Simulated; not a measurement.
System: rock-salt ScN. Method: PBEsol (plane waves, PAW).

A relaxed, unreconstructed slab of the (110) face has 16 atoms, two equal faces of 14.104 Å² each and an energy of -19946.8408 eV. A bulk cell of 4 atoms with the same orientation and in-plane k mesh has -4987.9874 eV. Energies are extrapolated to zero smearing.

Numerical settings: plane-wave cutoff 500 eV, 10×14×1 k mesh (along the axes of the cell as run), Fermi–Dirac smearing 0.05 eV, scalar-relativistic PAW data made under PBE.

Worked out: γ = (E_slab − N E_bulk per atom)/2A = [-19946.8408 − 16 × (-4987.9874/4)]/(2 × 14.104) = 0.1811 eV/Å². With 16.022 J/m² per eV/Å² this is 2.90 J/m², or 2.55 eV per surface cell and face.
